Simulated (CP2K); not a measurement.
# A workflow on BNH6 (SMILES [BH3-][NH3+]), part 2 of 2

CP2K 2026.2.

### 5 The doublet cation: energy and forces at UPBE/def2-TZVP (run 6)

Contents of run.inp:

```
&GLOBAL
  PROJECT run
  RUN_TYPE ENERGY_FORCE
  PRINT_LEVEL MEDIUM
&END

&FORCE_EVAL
  METHOD Quickstep
  &DFT
    BASIS_SET_FILE_NAME ./def2_tzvp.basis
    POTENTIAL_FILE_NAME POTENTIAL
    CHARGE 1
    MULTIPLICITY 2
    UKS T
    ! Quickstep
    &QS
      METHOD GAPW
      EPS_DEFAULT 1.0E-10
    &END
    &MGRID
      CUTOFF 280
      REL_CUTOFF 50
      NGRIDS 4
    &END
    &POISSON
      PERIODIC NONE
      POISSON_SOLVER WAVELET
    &END
    &SCF
      SCF_GUESS ATOMIC
      EPS_SCF 1.0E-08
      MAX_SCF 40
      &OT ON
        MINIMIZER CG
        PRECONDITIONER FULL_SINGLE_INVERSE
      &END
      &OUTER_SCF
        EPS_SCF 1.0E-08
        MAX_SCF 10
      &END
    &END
    ! exchange and correlation
    &XC
      &XC_FUNCTIONAL
        &GGA_X_PBE
        &END
        &GGA_C_PBE
        &END
      &END
    &END
    &PRINT
      &MOMENTS
        PERIODIC F
        REFERENCE COM
        MAX_MOMENT 1
      &END
      &MO_CUBES
        NLUMO 5
        NHOMO -1
        WRITE_CUBE F
      &END
      &HIRSHFELD OFF
      &END
    &END
  &END
  &SUBSYS
    &CELL
      ABC [angstrom] 9.9 9.9 9.9
      PERIODIC NONE
    &END
    &COORD
      B     -0.191300     0.250800    -0.775400
      N      0.206500    -0.255100     0.731700
      H     -0.078200    -0.728400    -1.481000
      H     -1.332600     0.649700    -0.687200
      H      0.604400     1.126600    -1.038400
      H      0.140800     0.507000     1.398700
      H      1.156600    -0.611300     0.755300
      H     -0.414000    -0.996500     1.040500
    &END
    &TOPOLOGY
      &CENTER_COORDINATES
      &END
    &END
    &KIND B
      BASIS_SET def2-TZVP
      POTENTIAL ALL
    &END
    &KIND N
      BASIS_SET def2-TZVP
      POTENTIAL ALL
    &END
    &KIND H
      BASIS_SET def2-TZVP
      POTENTIAL ALL
    &END
  &END
  &PRINT
    &FORCES ON
    &END
  &END
&END
```

Started as:

```sh
$ OMP_NUM_THREADS=2 cp2k.psmp -i run.inp > run.out 2>&1
```

The program printed:

```text
CP2K| version string:                                       CP2K version 2026.2
[...]
 GLOBAL| Method name                                                        CP2K
[...]
 GLOBAL| Run type                                                   ENERGY_FORCE
[...]
 DFT| Spin unrestricted (spin-polarized) Kohn-Sham calculation               UKS
 DFT| Multiplicity                                                             2
[...]
 DFT| Charge                                                                   1
[...]
 FUNCTIONAL| GGA_X_PBE:
[...]
 FUNCTIONAL| GGA_C_PBE:
[...]
 QS| Method:                                                                GAPW
[...]
 QS| Density cutoff [a.u.]:                                                140.0
[...]
 QS| Relative density cutoff [a.u.]:                                        25.0
[...]
                             - Atoms:                                          8
[...]
                             - Spherical basis functions:                     98
[...]
 Number of electrons:                                                          9
[...]
     1 OT CG       0.80E-01    1.4     0.29058998       -77.3316404355 -7.73E+01
[...]
    36 OT CG       0.29E-02    1.0     7.2256E-09       -82.7395575071 -4.41E-13
  *** SCF run converged in    36 steps ***
[...]
  Overlap energy of the core charge distribution:               0.00001125860022
  Self energy of the core charge distribution:                -72.51475830520786
  Core Hamiltonian energy:                                    -10.89107233495735
  Hartree energy:                                              27.64669678214316
  Exchange-correlation energy:                                 -6.05335820442686
[...]
                     Mulliken Population Analysis
 #  Atom  Element  Kind  Atomic population (alpha,beta) Net charge  Spin moment
       1     B        1         2.798324     2.399003    -0.197327     0.399321
       2     N        2         3.676771     3.673471    -0.350242     0.003300
       3     H        3         0.477024     0.362277     0.160699     0.114748
       4     H        3         0.477046     0.362230     0.160724     0.114816
       5     H        3         0.543661     0.196602     0.259737     0.347059
       6     H        3         0.341818     0.337191     0.320991     0.004627
       7     H        3         0.341798     0.337192     0.321011     0.004606
       8     H        3         0.343557     0.332035     0.324408     0.011522
 # Total charge and spin        9.000000     8.000000     1.000000     1.000000
[...]
 HOMO - LUMO gap [eV] :    0.036632
 ENERGY| Total FORCE_EVAL ( QS ) energy [hartree]            -82.739557507096194
 FORCES| Atomic forces [hartree/bohr]
 FORCES|   Atom     x               y               z               |f|
 FORCES|      1 -3.64882248E-02 -6.34862386E-02  5.25287947E-02   9.01175194E-02
 FORCES|      2 -4.10214207E-03  1.20514899E-02 -2.77365426E-02   3.05185480E-02
 FORCES|      3  2.84161081E-02  1.30760502E-03 -1.57430932E-02   3.25119980E-02
 FORCES|      4  7.02845349E-05  3.24511763E-02  2.18456604E-03   3.25247001E-02
 FORCES|      5  1.24997563E-02  2.79731213E-02 -2.88030739E-02   4.20518310E-02
 FORCES|      6 -3.05467997E-03  7.80297060E-03  1.01194671E-02   1.31385325E-02
 FORCES|      7  1.07169454E-02 -7.37400104E-03  1.36119395E-03   1.30798188E-02
 FORCES|      8 -8.05348951E-03 -1.07780913E-02  6.05045098E-03   1.47524202E-02
 FORCES| Sum     4.55793361E-06 -5.19677802E-05 -3.82369474E-05
 FORCES| Total atomic force                                       6.46798970E-05
[...]
```

Run time: 6.2 min. Hardware: 2 threads of AMD EPYC 7R43 (Zen 3), shared host; peak memory 0.67 GiB.

### 6 All runs side by side

```
run           level  SCF convergence threshold  iteration cap  partner  energy (Eh)  HOMO energy (eV)  LUMO energy (eV)  largest force (eV/Å)  wall time
  1   PBE/def2-TZVP                      1e-05            150     base   -83.117472             -6.41             -0.85                 0.380      9.9 s
  2  UPBE/def2-TZVP                      1e-05             40   cation   -82.739557            -14.14            -14.11                 4.635    3.1 min
  3   PBE/def2-TZVP                      1e-06            150     base   -83.117472             -6.41             -0.85                 0.380       12 s
  4  UPBE/def2-TZVP                      1e-06             40   cation   -82.739558            -14.14            -14.11                 4.634    4.1 min
  5   PBE/def2-TZVP                      1e-08            150     base   -83.117472             -6.41             -0.85                 0.380       14 s
  6  UPBE/def2-TZVP                      1e-08             40   cation   -82.739558            -14.14            -14.11                 4.634    6.2 min
```

### 7 Outcome

The summary covers parts 1 to 2.

| quantity | value |
| --- | --- |
| doublet cation, run 6: total energy | -82.73956 Eh |
| doublet cation, run 6: HOMO energy (highest over α and β) | -14.14 eV |
| doublet cation, run 6: LUMO energy (lowest over α and β) | -14.11 eV |
| doublet cation, run 6: ⟨S²⟩ | 0.754 |
| doublet cation, run 6: largest force on an atom | 4.634 eV/Å |
| vertical ionisation energy (to the doublet cation) | 10.284 eV |

**Reading.** The vertical ionisation energy comes to 10.28 eV (992 kJ/mol). −ε(HOMO) before ionisation, 6.41 eV, is 3.88 eV below this ionisation energy. All runs together took 14 min, the longest 6.2 min.
